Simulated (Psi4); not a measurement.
**C2H2O (ethenone) at MP2/def2-SVPD (density fitting, density fitting for correlation, sweep point 2)**

What is the vertical singlet–triplet gap of C2H2O (ethenone) at MP2/def2-SVPD (density fitting, density fitting for correlation, sweep point 2)? 

The results are computed with Psi4 1.11.

## (1) Starting point

The species is C2H2O (5 atoms), meant as a singlet with charge 0. SMILES: `C=C=O`. Geometry: relaxed at PBE0-D4/def2-TZVP.

Bond lengths: C1–C2 1.307 Å, C2–O3 1.156 Å, C1–H4 1.080 Å, C1–H5 1.080 Å. Angles: C1–C2–O3 180.0°, C2–C1–H4 119.5°, C2–C1–H5 119.5°, H4–C1–H5 121.1°.

## (2) A single-point energy at MP2/def2-SVPD (density fitting, density fitting for correlation, sweep point 2)

Contents of calc.inp:

```
memory 1600 MB

molecule system {
  0 1
  C     -0.361800     0.279000    -0.270700
  C      0.535300    -0.429800     0.362500
  O      1.329000    -1.057000     0.922700
  H     -1.204100    -0.217300    -0.729100
  H     -0.248500     1.351400    -0.326800
  symmetry c1
}

set {
  basis def2-SVPD
  reference rhf
  puream true
  scf_type df
  num_frozen_docc 3
}

e_tot, wfn = energy("mp2", return_wfn=True)
```

On the command line:

```bash
$ psi4 -n 1 calc.inp calc.out
```

calc.out:

```text
Psi4 1.11 release

   => Loading Basis Set <=

    Name: DEF2-SVPD
    Role: ORBITAL
    Keyword: BASIS

         ---------------------------------------------------------
                                   SCF
                              RHF Reference
                        1 Threads,   1525 MiB Core
         ---------------------------------------------------------

  ==> Geometry <==

    Molecular point group: c1
    Full point group: C1

    Geometry (in Angstrom), charge = 0, multiplicity = 1:

       Center              X                  Y                   Z               Mass
    ------------   -----------------  -----------------  -----------------  -----------------
         C           -0.882508899110     0.697305502818    -0.622895819771    12.000000000000
         C            0.014591100890    -0.011494497182     0.010304180229    12.000000000000
         O            0.808291100890    -0.638694497182     0.570504180229    15.994914619570
         H           -1.724808899110     0.201005502818    -1.081295819771     1.007825032230
         H           -0.769208899110     1.769705502818    -0.678995819771     1.007825032230

  Running in c1 symmetry.

  Rotational constants: A =      9.46126  B =      0.34632  C =      0.33410 [cm^-1]
  Rotational constants: A = 283641.57889  B =  10382.56017  C =  10015.93192 [MHz]
  Nuclear repulsion =   58.789494011643441

  Charge       = 0
  Multiplicity = 1
  Electrons    = 22
  Nalpha       = 11
  Nbeta        = 11

  ==> Algorithm <==

  SCF Algorithm Type is DF.
  DIIS enabled.
  MOM disabled.
  Fractional occupation disabled.
  Guess Type is SAD.
  Energy threshold   = 1.00e-08
  Density threshold  = 1.00e-08
  Integral threshold = 1.00e-12

  ==> Primary Basis <==

  Basis Set: DEF2-SVPD
    Blend: DEF2-SVPD
    Number of shells: 33
    Number of basis functions: 79
    Number of Cartesian functions: 85
    Spherical Harmonics?: true
    Max angular momentum: 2

   => Loading Basis Set <=

    Name: (DEF2-SVPD AUX)
    Role: JKFIT
    Keyword: DF_BASIS_SCF

  ==> Integral Setup <==

  DFHelper Memory: AOs need 0.014 GiB; user supplied 1.118 GiB.
  SCF_SUBTYPE=INCORE selected. In-core MEM_DF algorithm will be used.
  Using in-core AOs.

  ==> MemDFJK: Density-Fitted J/K Matrices <==

    J tasked:                   Yes
    K tasked:                   Yes
    wK tasked:                   No
    Memory [MiB]:              1144
    Algorithm:                 Core
    Schwarz Cutoff:           1E-12
    Mask sparsity (%):       0.0320
    Fitting Condition:        1E-10

   => Auxiliary Basis Set <=

  Basis Set: (DEF2-SVPD AUX)
    Blend: DEF2-UNIVERSAL-JKFIT
    Number of shells: 87
    Number of basis functions: 263
    Number of Cartesian functions: 311
    Spherical Harmonics?: true
    Max angular momentum: 4

  Minimum eigenvalue in the overlap matrix is 1.2554715044E-04.
  Reciprocal condition number of the overlap matrix is 1.6734285481E-05.
    Using symmetric orthogonalization.

  ==> Pre-Iterations <==

  SCF Guess: Superposition of Atomic Densities via on-the-fly atomic UHF (no occupation information).

   -------------------------
    Irrep   Nso     Nmo
   -------------------------
     A         79      79
   -------------------------
    Total      79      79
   -------------------------

  ==> Iterations <==

                           Total Energy        Delta E     RMS |[F,P]|

   @DF-RHF iter SAD:  -150.85374025541020   -1.50854e+02   0.00000e+00
   @DF-RHF iter   1:  -151.54053154885833   -6.86791e-01   5.05186e-03 ADIIS/DIIS
   @DF-RHF iter   2:  -151.59326129545531   -5.27297e-02   3.06045e-03 ADIIS/DIIS
   @DF-RHF iter   3:  -151.61456677799001   -2.13055e-02   6.35851e-04 ADIIS/DIIS
   @DF-RHF iter   4:  -151.61607378068527   -1.50700e-03   2.13244e-04 ADIIS/DIIS
   @DF-RHF iter   5:  -151.61641852097915   -3.44740e-04   7.29456e-05 DIIS
   @DF-RHF iter   6:  -151.61645897412549   -4.04531e-05   2.96519e-05 DIIS
   @DF-RHF iter   7:  -151.61647177802271   -1.28039e-05   1.26005e-05 DIIS
   @DF-RHF iter   8:  -151.61647371001891   -1.93200e-06   2.52678e-06 DIIS
   @DF-RHF iter   9:  -151.61647378103669   -7.10178e-08   3.99041e-07 DIIS
   @DF-RHF iter  10:  -151.61647378279366   -1.75697e-09   1.43380e-07 DIIS
   @DF-RHF iter  11:  -151.61647378297550   -1.81842e-10   2.04945e-08 DIIS
   @DF-RHF iter  12:  -151.61647378297971   -4.20641e-12   3.55549e-09 DIIS
  Energy and wave function converged.

  ==> Post-Iterations <==

    Orbital Energies [Eh]
    ---------------------

    Doubly Occupied:

       1A    -20.633427     2A    -11.393319     3A    -11.247406
       4A     -1.466534     5A     -1.048456     6A     -0.755676
       7A     -0.684962     8A     -0.662009     9A     -0.650910
      10A     -0.566421    11A     -0.369702

    Virtual:

      12A      0.093046    13A      0.121255    14A      0.122277
      15A      0.156822    16A      0.165607    17A      0.180516
      18A      0.197517    19A      0.231285    20A      0.234643
      21A      0.273939    22A      0.287385    23A      0.328829
      24A      0.369874    25A      0.371388    26A      0.393112
      27A      0.413969    28A      0.432545    29A      0.447949
      30A      0.468582    31A      0.495277    32A      0.518321
      33A      0.543918    34A      0.548196    35A      0.582517
      36A      0.584281    37A      0.599019    38A      0.644383
      39A      0.710143    40A      0.721906    41A      0.760218
      42A      0.784434    43A      0.784520    44A      0.872693
      45A      0.947718    46A      1.077435    47A      1.105311
      48A      1.124115    49A      1.146330    50A      1.217688
      51A      1.231006    52A      1.293966    53A      1.369163
      54A      1.390020    55A      1.718965    56A      1.721054
      57A      1.725446    58A      1.799682    59A      1.830568
      60A      1.972882    61A      1.983387    62A      1.991761
      63A      2.028049    64A      2.139251    65A      2.159860
      66A      2.185453    67A      2.496378    68A      2.625757
      69A      2.628313    70A      2.636243    71A      2.818831
      72A      3.188370    73A      3.192208    74A      3.277407
      75A      3.368204    76A      3.615701    77A      3.744373
      78A      3.868589    79A      4.341258

    Final Occupation by Irrep:
              A
    DOCC [    11 ]
    NA   [    11 ]
    NB   [    11 ]

  @DF-RHF Final Energy:  -151.61647378297971

   => Energetics <=

    Nuclear Repulsion Energy =             58.7894940116434412
    One-Electron Energy =                -321.8542922904899797
    Two-Electron Energy =                 111.4483244958668280
    Total Energy =                       -151.6164737829797104

Computation Completed

Properties will be evaluated at   0.000000,   0.000000,   0.000000 [a0]

Properties computed using the SCF density matrix

 Multipole Moments:

 ------------------------------------------------------------------------------------
     Multipole            Electronic (a.u.)      Nuclear  (a.u.)        Total (a.u.)
 ------------------------------------------------------------------------------------

 L = 1.  Multiply by 2.5417464519 to convert [e a0] to [Debye]
 Dipole X            :          1.8473058           -2.3341817           -0.4868760
 Dipole Y            :         -1.4596674            1.8444125            0.3847451
 Dipole Z            :          1.3038594           -1.6474784           -0.3436191
 Magnitude           :                                                    0.7093314

 ------------------------------------------------------------------------------------

	total time  =          1 seconds =       0.02 minutes

  //>>>>>>>>>>>>>>>>>>>>>>>>>>>>>>>>>>>//
  //               DFMP2               //
  //<<<<<<<<<<<<<<<<<<<<<<<<<<<<<<<<<<<//

   => Loading Basis Set <=

    Name: (DEF2-SVPD AUX)
    Role: RIFIT
    Keyword: DF_BASIS_MP2

	 --------------------------------------------------------
	                          DF-MP2
	      2nd-Order Density-Fitted Moller-Plesset Theory
	              RMP2 Wavefunction,   1 Threads

	 --------------------------------------------------------

   => Auxiliary Basis Set <=

  Basis Set: (DEF2-SVPD AUX)
    Blend: DEF2-SVPD-RI
    Number of shells: 78
    Number of basis functions: 238
    Number of Cartesian functions: 275
    Spherical Harmonics?: true
    Max angular momentum: 3

	 --------------------------------------------------------
	                 NBF =    79, NAUX =   238
	 --------------------------------------------------------
	   CLASS    FOCC     OCC    AOCC    AVIR     VIR    FVIR
	   PAIRS       3      11       8      68      68       0
	 --------------------------------------------------------

	-----------------------------------------------------------
	 ==================> DF-MP2 Energies <====================
	-----------------------------------------------------------
	 Reference Energy          =    -151.6164737829797104 [Eh]
	 Singles Energy            =      -0.0000000000000000 [Eh]
	 Same-Spin Energy          =      -0.1183120358789439 [Eh]
	 Opposite-Spin Energy      =      -0.3348072787317847 [Eh]
	 Correlation Energy        =      -0.4531193146107285 [Eh]
	 Total Energy              =    -152.0695930975904275 [Eh]
	-----------------------------------------------------------
	 ================> DF-SCS-MP2 Energies <==================
	-----------------------------------------------------------
	 SCS Same-Spin Scale       =       0.3333333333333333 [-]
	 SCS Opposite-Spin Scale   =       1.2000000000000000 [-]
	 SCS Same-Spin Energy      =      -0.0394373452929813 [Eh]
	 SCS Opposite-Spin Energy  =      -0.4017687344781416 [Eh]
	 SCS Correlation Energy    =      -0.4412060797711229 [Eh]
	 SCS Total Energy          =    -152.0576798627508310 [Eh]
	-----------------------------------------------------------

	total time  =          0 seconds =       0.00 minutes

    Psi4 run time: 0:00:00.90
```

Wall time 1.9 s (1 thread of Intel Xeon Platinum 8488C (Sapphire Rapids), shared host); peak memory 0.2 GiB.

(Continued in part 2 of 2.)
